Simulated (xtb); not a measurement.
C$_{2}$H$_{3}$O, doublet, at a GFN2-xTB geometry of the parent state (a state made from the parent by changing its charge; the spin is typed, not shown lowest); GFN2-xTB (xtb 6.7.1).

The xtb input:
```
$ xtb mol.xyz --gfn 2 --chrg 0 --uhf 1 --json

# file mol.xyz
6

O      1.20222232     0.35798886     0.02041500
C     -0.02392463     0.67055660    -0.01272229
C     -0.96955705    -0.66523219    -0.00962122
H     -0.42231874    -1.62047315     0.01999328
H     -1.63707983    -0.62162665     0.85936536
H     -1.59748991    -0.65375760    -0.90861757
```

The log (banner, timings and long lists left out):

```
   ID    Z sym.   atoms
    1    8 O      1
    2    6 C      2, 3
    3    1 H      4-6

           -------------------------------------------------
          |                Calculation Setup                |
           -------------------------------------------------

           -------------------------------------------------
          |                 G F N 2 - x T B                 |
           -------------------------------------------------

          ...................................................
          :                      SETUP                      :
          :.................................................:
          :  # basis functions                  15          :
          :  # atomic orbitals                  15          :
          :  # shells                            9          :
          :  # electrons                        17          :
          :  max. iterations                   250          :
          :  Hamiltonian                  GFN2-xTB          :
          :  restarted?                      false          :
          :  GBSA solvation                  false          :
          :  PC potential                    false          :
          :  electronic temp.          300.0000000     K    :
          :  accuracy                    1.0000000          :
          :  -> integral cutoff          0.2500000E+02      :
          :  -> integral neglect         0.1000000E-07      :
          :  -> SCF convergence          0.1000000E-05 Eh   :
          :  -> wf. convergence          0.1000000E-03 e    :
          :  Broyden damping             0.4000000          :
          :  net charge                          0          :
          :  unpaired electrons                  1          :
          ...................................................

 iter      E             dE          RMSdq      gap      omega  full diag
   1     -9.8076559 -0.980766E+01  0.547E+00    2.20       0.0  T
   2     -9.8128262 -0.517033E-02  0.300E+00    1.96       1.0  T
   3     -9.7978068  0.150195E-01  0.278E+00    2.14       1.0  T
   4     -9.8252757 -0.274689E-01  0.249E-01    1.99       1.0  T
   5     -9.8252392  0.364855E-04  0.167E-01    2.03       1.0  T
   6     -9.8254119 -0.172674E-03  0.444E-02    2.01       1.0  T
   7     -9.8254085  0.337488E-05  0.367E-02    2.01       1.1  T
   8     -9.8254164 -0.793718E-05  0.323E-03    2.01      12.6  T
   9     -9.8254164  0.757693E-07  0.360E-03    2.01      11.4  T
[...]
         :: total energy              -9.747830678190 Eh    ::
[...]
        15                          0.3760677              10.2333
      -------------------------------------------------------------
                  HL-Gap            0.0739956 Eh            2.0135 eV
             Fermi-level           -0.3730089 Eh          -10.1501 eV

     #   Z          covCN         q      C6AA      α(0)
     1   8 O        0.856    -0.238    18.700     5.798
     2   6 C        1.810     0.107    28.526     8.630
     3   6 C        3.725    -0.096    22.437     6.763
     4   1 H        0.923     0.074     2.046     2.237
     5   1 H        0.924     0.076     2.016     2.221
     6   1 H        0.924     0.076     2.016     2.221

 Mol. C6AA /au·bohr⁶  :        346.455420
 Mol. C8AA /au·bohr⁸  :       7779.881861
 Mol. α(0) /au        :         27.869460

Wiberg/Mayer (AO) data.
largest (>0.10) Wiberg bond orders for each atom

 ---------------------------------------------------------------------------
     #   Z sym  total        # sym  WBO       # sym  WBO       # sym  WBO
 ---------------------------------------------------------------------------
     1   8 O    2.298 --     2 C    2.195
     2   6 C    3.208 --     1 O    2.195     3 C    0.979
     3   6 C    3.956 --     2 C    0.979     4 H    0.977     6 H    0.967
                             5 H    0.967
     4   1 H    0.994 --     3 C    0.977
     5   1 H    0.994 --     3 C    0.967
     6   1 H    0.994 --     3 C    0.967
 ---------------------------------------------------------------------------

Topologies differ in total number of bonds
Writing topology from bond orders to xtbtopo.mol

molecular dipole:
                 x           y           z       tot (Debye)
 q only:       -0.897      -0.315      -0.014
   full:       -0.889      -0.462      -0.012       2.546
molecular quadrupole (traceless):
                xx          xy          yy          xz          yz          zz
 q only:       -0.701       0.226       0.649      -0.021      -0.006       0.052
  q+dip:       -1.036       0.316       0.805      -0.034      -0.003       0.231
   full:       -1.662       0.518       0.563      -0.071       0.021       1.099

           -------------------------------------------------
          | TOTAL ENERGY               -9.747830678190 Eh   |
          | GRADIENT NORM               0.181841394976 Eh/α |
          | HOMO-LUMO GAP               2.013521530365 eV   |
           -------------------------------------------------

normal termination of xtb
```
